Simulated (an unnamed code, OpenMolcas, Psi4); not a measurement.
# A small benchmark: dipole moment

7 molecules of light elements (H to F); the dipole moment in D, computed less measured. Shapes, held fixed at every level: PBE0-D4/def2-TZVP. No vibrational averaging. Dipoles are compared by magnitude; molecules under 1 D, whose direction can flip, are left out. Programs: unnamed code, OpenMolcas 26.06, Psi4 1.11. A level may come from different programs for different species; with the same settings they agree closely. Measured values: NIST CCCBDB.

Levels: A = PBE/def2-SVPD; B = r2SCAN-D4/def2-TZVPP; C = wB97M-V/def2-TZVPP.

| molecule | measured | A | B | C |
| --- | --- | --- | --- | --- |
| CHF3 (trifluoromethane) | 1.65 | -0.15 | -0.15 | -0.09 |
| C2H2F2 (vinylidene fluoride) | 1.38 | -0.22 | -0.34 | -0.24 |
| C2H3N (isocyanomethane) | 3.85 | +0.15 | +0.12 | -0.04 |
| C2HF3 (trifluoroethylene) | 1.40 | -0.24 | -0.26 | -0.18 |
| C2H4O (oxirane) | 1.89 | -0.11 | -0.11 | -0.01 |
| C2H4O (acetaldehyde) | 2.69 | +0.09 | +0.08 | +0.11 |
| C3H5N (propanenitrile) | 4.02 | +0.02 | +0.13 | +0.08 |

(1) Sum up the errors.

Answers

(1) 
| level | kind | mean error | mean absolute error | worst case |
| --- | --- | --- | --- | --- |
| PBE/def2-SVPD | GGA | -0.066 | 0.140 | C2HF3 |
| r2SCAN-D4/def2-TZVPP | meta-GGA | -0.076 | 0.170 | C2H2F2 |
| wB97M-V/def2-TZVPP | range-separated hybrid | -0.053 | 0.107 | C2H2F2 |

On this set wB97M-V/def2-TZVPP has the smallest mean absolute error and r2SCAN-D4/def2-TZVPP the largest. wB97M-V/def2-TZVPP is too low in 5 of 7. The levels differ in basis as well as in method. The tabulated value of C2HF3 is in doubt (older tables, estimates, or at odds with other calculations) and kept here. Over the 6 molecules whose values aren't doubted the mean absolute errors are A 0.123; B 0.155; C 0.095. The smallest two are near a tie. The largest two are near a tie. The set is small.

Run times: r2SCAN-D4/def2-TZVPP single point in the unnamed code (7 runs), 0.85 to 3.8 s each on 2 to 4 threads; PBE0-D4/def2-TZVP vibrational analysis in the unnamed code (7 runs), 11 to 80 s each on 2 to 4 threads. The times give a sense of scale, and aren't a controlled comparison. Some hosts were shared with other jobs. The unnamed code was a development build.
